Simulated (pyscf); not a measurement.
## Routes from `[CH][CH]=[C]=[CH2]` [singlet]

Candidate steps break at most two bonds and form at most two. Each was searched with GFN2-xTB (tblite) first. Optimised with ωB97X-D3(BJ)/def2-SVP in PySCF. MP2 and CC: frozen core, UHF for open shells. ΔMP2 is the change of the MP2 total energy from the triple- to the quadruple-zeta basis. Energies: CCSD(T)/def2-TZVPP + ΔMP2(QZVPP), kcal/mol, from the reactant's lowest minimum found, singlet surface.

```csv
products,type,ΔE‡,ΔE,ΔG‡ 298 K,ΔG‡ 900 K,ν‡ (cm⁻¹)
cyclic C₄H₄ (SMILES C1=C2CC12),double ring closure,9.9,-26.8,10.2,12.4,454i
H₂C=C=C=CH₂,hydrogen shift,13.9,-62.3,12.2,13.0,366i
HC≡C–CH=CH₂,hydrogen shift,21.0,-70.7,18.9,19.6,1022i
```

Plain bond fissions and candidates not yet searched are not listed, and one of them may be faster. Each barrier is that of the saddle found; lower ones may exist. A restricted singlet here is unstable towards spin polarisation, as is usual where a triplet lies low; its energy is less safe. The CCSD(T) − MP2 part came from the unnamed code, without density fitting, on the same reference. The largest closed-shell T1 diagnostic is 0.037, which may signal static correlation.
